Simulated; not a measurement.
TlFe: from a trial structure to a relaxed crystal

These are results of DFT PBE, scalar-relativistic, plane waves, PAW, not measurements. Cutoff 420 eV, Γ-centred k mesh, Gaussian smearing, collinear spin, first started from parallel moments.

TlFe was placed on the CuAu (L1_0) structure type (P4/mmm, No. 123), with Tl in place of Cu, Fe in place of Au, at a guessed volume.

```xyz
2
Lattice="3.1722 0.0000 0.0000 0.0000 3.1722 0.0000 0.0000 0.0000 4.1578" Properties=species:S:1:pos:R:3 pbc="T T T"
Tl    1.5861    1.5861    2.0789
Fe    0.0000    0.0000    0.0000
```

Cell and atoms relax at zero pressure; the relaxation can't lower the symmetry of the start. After a coarse first stage the cell is made exact in the group found at 0.06 Å.

The zero of energy is the elements' standard structures at the same level; no fitted shifts are applied.

Problem. What does it relax into?

Solution. It keeps P4/mmm (No. 123). The result has the CuAu (L1_0) structure. Conventional cell: a = 3.018 Å, c = 4.115 Å. Around Tl lie 8 Fe at 2.96 Å and 4 Tl at 3.02 Å; Fe has 8 Tl at 2.96 Å and 4 Fe at 3.02 Å.

```
Tl Fe
1.0
     3.01799    0.00000    0.00000
     0.00000    3.01799    0.00000
     0.00000    0.00000    4.11541
Tl Fe
1 1
Cartesian
  1.5090 1.5090 2.0577
  0.0000 0.0000 0.0000
```

Problem. What are its volume, energy, gap and moment?

Solution. The volume per atom is 18.74 Å³ and the density is 11.53 g/cm³. The energy over the elements is 0.72 eV/atom and the gap on the 18×18×14 mesh is 0 eV (a metal). The net moment per atom is 1.40 μB and the largest site moment is 2.89 μB.

The final run used a 18×18×14 mesh on its 2-atom cell and 0.10 eV smearing. For metals, differences of a few meV/atom aren't resolved. Spin–orbit coupling is left out. Symmetry constrained the relaxation, so the result can be a saddle point.

Cost: 3 runs of about 2.5 core-minutes in all, on Arm Neoverse V2 (shared hosts).